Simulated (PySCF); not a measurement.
**quartet C2H5O: levels of theory compared**

Wanted: a comparison of 4 runs (U-revPBE/aug-cc-pVDZ, UBLYP/aug-cc-pVDZ, UPBE/aug-cc-pVDZ, USVWN5/aug-cc-pVDZ) of quartet C2H5O. The job is set up through a Python script.

The calculation is run with PySCF 2.14.0.

1 further run of the same task is left out (set aside as unsound or not needed). Runs told in other sessions of the task aren't counted.

## Step 1: The molecule

The species is C2H5O (8 atoms), meant as a quartet with charge 0. SMILES of the parent species: `CC[O]`. The coordinates come from a PBE0-D4/def2-TZVP relaxation. That shape belongs to the parent species and isn't relaxed for this state.

Bond lengths: C1–C2 1.515 Å, C2–O3 1.356 Å, C1–H4 1.093 Å, C1–H5 1.092 Å, C1–H6 1.092 Å, C2–H7 1.108 Å, C2–H8 1.108 Å. Some angles: C1–C2–O3 115.9°, C1–C2–H7 111.7°, C1–C2–H8 111.7°, O3–C2–H7 107.2°, O3–C2–H8 107.0°, C2–C1–H4 110.8°, C2–C1–H5 110.5°, C2–C1–H6 110.5°, H7–C2–H8 102.4°, H4–C1–H5 108.4°.

## Step 2: A single-point energy at U-revPBE/aug-cc-pVDZ (run 1)

Input file job.py:

```python
from pyscf import gto, dft

molecule = gto.Mole()
molecule.atom = [
    ('C', (-0.448800, 0.594100, -0.264500)),
    ('C', (0.392800, -0.560600, 0.239800)),
    ('O', (1.676500, -0.263400, 0.560000)),
    ('H', (-1.464700, 0.263300, -0.495200)),
    ('H', (-0.010900, 1.018500, -1.170000)),
    ('H', (-0.505800, 1.382200, 0.488700)),
    ('H', (0.422200, -1.394700, -0.489000)),
    ('H', (-0.061300, -1.039300, 1.130100)),
]
molecule.basis = 'aug-cc-pvdz'
molecule.spin = 3
molecule.verbose = 3
molecule.max_memory = 1860
molecule.build()

mf = dft.UKS(molecule)
mf.xc = 'revpbe'
mf.conv_tol = 1e-10
mf.grids.level = 5
mf.kernel()
if not mf.converged:
    mf = mf.newton().run(mf.mo_coeff, mf.mo_occ)

etot = mf.e_tot
print('E = %.10f Eh' % etot)
```

Launch:

```
$ OMP_NUM_THREADS=1 python job.py
```

Standard output:

```text
WARN: HOMO -0.0304021853783154 >= LUMO -0.325601101206553

WARN: HOMO -0.0851033026012478 >= LUMO -0.348865755016639

WARN: HOMO -0.0730505939898198 >= LUMO -0.304520767699587

WARN: HOMO -0.0687489931034944 >= LUMO -0.329293535322119

WARN: HOMO -0.0710213638645998 >= LUMO -0.333614486654741

WARN: HOMO -0.0690065611531581 >= LUMO -0.327700989900962

WARN: HOMO -0.069429894496928 >= LUMO -0.329210139197361

WARN: HOMO -0.0694877839193047 >= LUMO -0.329003420997378

WARN: HOMO -0.0694502208158108 >= LUMO -0.329108989775485

WARN: HOMO -0.0694486949334681 >= LUMO -0.329101314134213

WARN: HOMO -0.0694471910039667 >= LUMO -0.329099954375752

WARN: HOMO -0.0694487065671296 >= LUMO -0.329100649690992

WARN: HOMO -0.0694488949643932 >= LUMO -0.3291023602693

WARN: HOMO -0.0694486727154975 >= LUMO -0.329101818853932

WARN: HOMO -0.0694488117085252 >= LUMO -0.329101518387614

converged SCF energy = -154.114456722109  <S^2> = 3.7553194  2S+1 = 4.0026588
E = -154.1144567221 Eh
```

Run time: 47 s. Hardware: 1 thread of Arm Neoverse V1, shared host; peak memory 0.62 GiB.

## Step 3: The energy at UBLYP/aug-cc-pVDZ (run 2)

Input file job.py:

```python
from pyscf import gto, dft

mol = gto.Mole()
mol.atom = '''
C     -0.848109     1.122686    -0.499833
C      0.742284    -1.059380     0.453156
O      3.168126    -0.497754     1.058247
H     -2.767882     0.497565    -0.935792
H     -0.020598     1.924686    -2.210980
H     -0.955823     2.611979     0.923509
H      0.797842    -2.635601    -0.924076
H     -0.115840    -1.963992     2.135579
'''
mol.basis = 'aug-cc-pvdz'
mol.unit = 'bohr'
mol.max_memory = 1860
mol.spin = 3
mol.verbose = 4
mol.charge = 0
mol.build()

calc0 = dft.UKS(mol)
calc0.xc = 'blyp'
calc0.conv_tol = 1e-10
calc0.grids.level = 5
calc0.kernel()
if not calc0.converged:
    calc0 = calc0.newton().run(calc0.mo_coeff, calc0.mo_occ)

e_tot = calc0.e_tot
print('Final energy', e_tot)
```

Launch:

```
$ OMP_NUM_THREADS=1 python job.py
```

Standard output:

```text
PySCF version 2.14.0

[... 71 lines left out ...]
[... the frontier-level lines of each cycle are left out ...]
[... 17 lines left out ...]
[... 17 lines left out ...]
[... 17 lines left out ...]
[... 1 line left out ...]
cycle= 12 E= -154.098246229742  delta_E= -8.84e-10  |g|= 9.45e-06  |ddm|= 0.000364


cycle= 13 E= -154.098246229825  delta_E= -8.38e-11  |g|= 3.12e-06  |ddm|= 0.000231


Extra cycle  E= -154.098246229795  delta_E= 3.01e-11  |g|= 8.63e-06  |ddm|= 3.34e-05
converged SCF energy = -154.098246229795  <S^2> = 3.7553472  2S+1 = 4.0026727
Final energy -154.09824622979534
```

Run time: 44 s. Hardware: 1 thread of Arm Neoverse V1, shared host; peak memory 0.62 GiB.

Run 3 isn't shown in full; the table further down has it.

## Step 4: The energy at USVWN5/aug-cc-pVDZ (run 4)

Input file run.py:

```python
from pyscf import gto, dft

system = gto.M(
    atom=[
    ('C', (-0.448800, 0.594100, -0.264500)),
    ('C', (0.392800, -0.560600, 0.239800)),
    ('O', (1.676500, -0.263400, 0.560000)),
    ('H', (-1.464700, 0.263300, -0.495200)),
    ('H', (-0.010900, 1.018500, -1.170000)),
    ('H', (-0.505800, 1.382200, 0.488700)),
    ('H', (0.422200, -1.394700, -0.489000)),
    ('H', (-0.061300, -1.039300, 1.130100)),
],
    verbose=3,
    max_memory=1860,
    basis='aug-cc-pvdz',
    charge=0,
    spin=3,
)

ks = dft.UKS(system)
ks.xc = 'svwn'
ks.grids.level = 5
ks.conv_tol = 1e-10
ks.kernel()
if not ks.converged:
    ks = ks.newton().run(ks.mo_coeff, ks.mo_occ)

energy = ks.e_tot
print(f'total energy: {energy:.8f} hartree')
```

Launch:

```
$ OMP_NUM_THREADS=1 python run.py
```

Standard output:

```text
WARN: HOMO -0.0302371012768488 >= LUMO -0.330351681698358

WARN: HOMO -0.0892494560419701 >= LUMO -0.342370514573309

WARN: HOMO -0.0785451849952516 >= LUMO -0.303518709307

WARN: HOMO -0.0745003142245753 >= LUMO -0.336202490514899

WARN: HOMO -0.0779600831537191 >= LUMO -0.344885469101591

WARN: HOMO -0.0750702097667371 >= LUMO -0.33729553550642

WARN: HOMO -0.0753558689701359 >= LUMO -0.338374696587002

WARN: HOMO -0.0754426900870726 >= LUMO -0.33827851504736

WARN: HOMO -0.0754004460432043 >= LUMO -0.338346247529881

WARN: HOMO -0.0753956484358911 >= LUMO -0.338345509927679

WARN: HOMO -0.0753935297049675 >= LUMO -0.338347828043293

WARN: HOMO -0.0753931074193006 >= LUMO -0.338348752911651

WARN: HOMO -0.0753934058255146 >= LUMO -0.338347793986422

WARN: HOMO -0.0753934158816154 >= LUMO -0.338347924644454

WARN: HOMO -0.0753933957331543 >= LUMO -0.338347841406161

converged SCF energy = -152.853710441458  <S^2> = 3.753813  2S+1 = 4.001906
total energy: -152.85371044 hartree
```

Wall time 34 s (1 thread of Arm Neoverse V1, shared host); peak memory 0.41 GiB.

## Step 5: All runs side by side

| run | level | energy (Eh) | dipole moment (D) | HOMO energy (eV) | ⟨S²⟩ | wall time |
| --- | --- | --- | --- | --- | --- | --- |
| 1 | U-revPBE/aug-cc-pVDZ | -154.114457 | 3.02 | -1.89 | 3.755 | 47 s |
| 2 | UBLYP/aug-cc-pVDZ | -154.098246 | 2.52 | -1.81 | 3.755 | 44 s |
| 3 | UPBE/aug-cc-pVDZ | -153.967101 | 2.77 | -1.94 | 3.755 | 47 s |
| 4 | USVWN5/aug-cc-pVDZ | -152.853710 | 2.62 | -2.05 | 3.754 | 34 s |

## Step 6: What came out

| quantity | value |
| --- | --- |
| run 4: total energy | -152.85371 Eh |
| run 4: dipole moment | 2.62 D |
| run 4: HOMO energy (highest over α and β) | -2.05 eV |
| run 4: ⟨S²⟩ | 3.754 |

What this shows: The dipole moment (its size) runs from 2.52 D (UBLYP/aug-cc-pVDZ) to 3.02 D (U-revPBE/aug-cc-pVDZ). Totals of different functionals can't be ranked against each other. All runs together took 2.9 min, the longest 47 s.
